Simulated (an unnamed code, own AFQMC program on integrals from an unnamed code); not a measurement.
Atomization energy of C₃H₈AlClO, singlet

```yaml
atoms:
  - { symbol: C, position_ang: [-0.0917, 0.0853, 1.7114] }
  - { symbol: C, position_ang: [-0.1175, -0.4452, 0.2763] }
  - { symbol: C, position_ang: [1.2649, -0.8927, -0.2057] }
  - { symbol: Al, position_ang: [-0.9818, 0.7736, -0.9863] }
  - { symbol: O, position_ang: [-0.5592, 0.7368, -2.6308] }
  - { symbol: Cl, position_ang: [-2.4843, 2.1296, -0.3689] }
  - { symbol: H, position_ang: [0.5576, 0.9721, 1.8050] }
  - { symbol: H, position_ang: [-1.0912, 0.3773, 2.0693] }
  - { symbol: H, position_ang: [0.3025, -0.6743, 2.4095] }
  - { symbol: H, position_ang: [-0.7825, -1.3335, 0.2599] }
  - { symbol: H, position_ang: [1.9814, -0.0544, -0.2168] }
  - { symbol: H, position_ang: [1.6871, -1.6657, 0.4608] }
  - { symbol: H, position_ang: [1.2393, -1.3093, -1.2244] }
  - { symbol: H, position_ang: [-0.9375, 1.2713, -3.3306] }
```

Atoms in their ground-state spins without spin–orbit coupling (mostly on UHF) minus the molecule (RHF), without zero-point energy. The geometry is a stationary point, not shown to be a minimum.

Basis def2-SVP. Noble-gas cores (and the filled d shells of Ga–Kr and In–Xe) are frozen. Integrals, coupled cluster, full CI and functionals: unnamed code; the random walks run on the same integrals in our own AFQMC program. The CISD trial takes its coefficients from CCSD amplitudes. Released means that phaseless walkers are propagated on without the constraint, phases kept. ± is one standard error of the sampling. The errors of all members are added in quadrature.

No full CI on the walks' own integrals is used here. The released AFQMC energy serves as the reference, which it does only where one determinant dominates, the energy is flat over the last release times and near the phaseless one (40 meV or 2 meV an electron, half that with transition metals). On small molecules, where full CI could be run and the noise was under 10 meV, such values lay within 10 meV of it in 19 cases of 20, a flattering rate, since the rule was set on those same cases; what remains of the bias isn't in the error bar. Each member takes its own surest rung, up to full CI.

The best estimate is CCSD(T) at the basis-set limit (CBS: def2-TZVPP and def2-QZVPP, with their diffuse functions for anions and beside diffuse sets, MP2 extrapolated, CCSD(T) minus MP2 from TZVPP) plus the step from CCSD(T) to AFQMC with the constraint released in def2-SVP. Rows without CBS are in def2-SVP, the functionals in def2-TZVP; B2PLYP and the wave-function rows carry a basis error of their own. Core correlation and relativity beyond core potentials are missing, and ± holds the sampling alone.

Cautions: C₃H₈AlClO (singlet): the released value is read at 0.63 1/Eh with a noise of 16 meV, more than in the cases checked, later times being too noisy (meV from the phaseless value at times in 1/Eh: -13 ± 14 at 0.21, -44 ± 17 at 0.42, -19 ± 16 at 0.63, -3 ± 23 at 0.90); other spins of the molecule weren't checked.

| level | atomization energy (kcal/mol) |
| --- | --- |
| r2SCAN | 1288.2 |
| PBE0 | 1280.5 |
| B3LYP | 1269.5 |

(1) From these cheaper values, estimate the atomization energy at the level of the best estimate.

(1) 1291.5 ± 0.4 kcal/mol (best estimate, highest rung released AFQMC).

| level | atomization energy (kcal/mol) | error against the best estimate (kcal/mol) |
| --- | --- | --- |
| HF | 977.6 | -313.9 ± 0.4 |
| MP2 | 1243.7 | -47.8 ± 0.4 |
| CCSD | 1217.6 | -73.9 ± 0.4 |
| CCSD(T) | 1228.3 | -63.2 ± 0.4 |
| ph-AFQMC/CISD | 1229.1 ± 0.2 | -62.4 ± 0.4 |
| released AFQMC | 1229.2 ± 0.4 | -62.3 |
| HF/CBS | 968.7 | -322.8 ± 0.4 |
| MP2/CBS | 1312.3 | 20.8 ± 0.4 |
| CCSD(T)/CBS | 1290.5 | -0.9 ± 0.4 |
| PBE | 1296.2 | 4.7 ± 0.4 |
| wB97M-V | 1288.6 | -2.9 ± 0.4 |
| B2PLYP | 1266.8 | -24.7 ± 0.4 |

Correlation beyond CCSD(T) adds 0.9 ± 0.4 kcal/mol. Going to the basis-set limit adds 62.2 kcal/mol at CCSD(T). The perturbative (T) step is worth +10.8 kcal/mol. The functionals spread over 29.5 kcal/mol; wB97M-V and r2SCAN come nearest and B2PLYP is 24.7 kcal/mol too low.

Best estimates are given only where the step beyond CCSD(T) is under 0.3 eV and no member's determinant is very poor (T1 over 0.05, or 0.07 for open shells, ⟨S²⟩ too high by 0.3, two states mixed), so the hardest cases are missing from such tables.

The functionals ran in a triple-zeta set and keep a basis error of their own, a few kJ/mol for each bond in atomization energies and more for double hybrids, so close places among them and the extrapolated levels can swap.

Each member of a difference takes its own highest rung, so a best estimate needn't equal the limit plus the step of one row. Released energies are given only where the last usable release times agree within the noise; a slower fall can still hide under it.

Cost (inputs of 14 atoms), on AMD EPYC 7R13 (Zen 3), for example: CCSD(T)/def2-SVP in the unnamed code, 4.6 s on one NVIDIA H100 GPU, with one thread; PBE/def2-SVP in the unnamed code, 6 s on one thread; PBE0/def2-SVP in the unnamed code, 8.5 s on one thread; B2PLYP/def2-SVP in the unnamed code, 9.5 s on one thread; wB97M-V/def2-SVP in the unnamed code, 27 s on one thread. The hosts and some GPUs were shared, so the times are rough. The unnamed code was a development build.
